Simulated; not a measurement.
Job for the program: R-CCSD(T)/cc-pVTZ on C2H4O (SMILES CC=O), a point of a torsion scan.

Input:
```yaml
crystal:
  periodic: [false, false, false]
  atoms:
    - {symbol: C, position_ang: [-0.62948749, -0.03278469, -0.14042183]}
    - {symbol: C, position_ang: [0.82753144, 0.11482745, 0.17812138]}
    - {symbol: O, position_ang: [1.32414039, 1.07797530, 0.68865882]}
    - {symbol: H, position_ang: [-1.00182771, 0.87903486, -0.60267555]}
    - {symbol: H, position_ang: [-1.17276389, -0.17295940, 0.79340362]}
    - {symbol: H, position_ang: [-0.81350880, -0.88250782, -0.79001807]}
    - {symbol: H, position_ang: [1.44339674, -0.77094654, -0.07606862]}
basis:
  gaussian:
    orbitals: cc-pVTZ
magnetization: {spin_polarized: false}
correlation: {method: ccsd_t, electrons: outside_noble_gas}
scf: {lower_state_search: off}
```

Program output:

```
WARN dft: RAYON_NUM_THREADS=1 ignored (pool sized by the plan → 1); use --threads N
Functional definition: HF
these checks for a lower state are left out or cut short: stability, starts, cluster_reference, orbital_swaps, neighbouring_geometries, increment
integrals: 0.33 GiB planned
834 factors; integrals over basis functions are off by at most 1.0e-3 eV
mean field: 0.27 GiB planned
mean field evaluation 1: about -4159.7534 eV, gradient 3.6e1 eV
mean field evaluation 2: about -4159.7541 eV, gradient 3.6e1 eV
mean field evaluation 4: about -4162.5521 eV, gradient 4.0e0 eV
mean field evaluation 8: about -4162.6169 eV, gradient 1.8e-1 eV
mean field -4162.61713347 eV, -152.9733581319 hartree, gradient 4.0e-6 eV, S^2 0.000000; 0 other end points of the search recorded, 0 dependent functions left out
3 core orbitals not correlated
reference -4162.61713347 eV, -152.9733581319 hartree; 9, 9 occupied and 134, 134 virtual orbitals, 834 factors
second order -15.41901339 eV of doubles, -0.00000000 eV of singles
coupled cluster: 0.91 GiB planned
cycle   1  -15.47240316 eV  change   -5.3e-2 eV  update   9.3e-2
cycle   2  -15.87453146 eV  change   -4.0e-1 eV  update   2.9e-2
cycle   3  -15.98263974 eV  change   -1.1e-1 eV  update   1.5e-2
cycle   4  -15.97212049 eV  change    1.1e-2 eV  update   3.8e-3
cycle   5  -15.97195800 eV  change    1.6e-4 eV  update   1.8e-3
cycle   6  -15.97269484 eV  change   -7.4e-4 eV  update   5.5e-4
cycle   7  -15.97246546 eV  change    2.3e-4 eV  update   2.0e-4
cycle   8  -15.97243982 eV  change    2.6e-5 eV  update   6.7e-5
cycle   9  -15.97246281 eV  change   -2.3e-5 eV  update   2.3e-5
cycle  10  -15.97246077 eV  change    2.0e-6 eV  update   8.0e-6
perturbative correction -0.64917698 eV, -0.0238568139 hartree
Total energy: -4179.23877122 eV, -153.5841920527 hartree
Checks for a lower state left out: stability, starts, cluster_reference, orbital_swaps, neighbouring_geometries, increment
```

Self-consistency was reached.

Cost: very roughly 16 core-seconds.
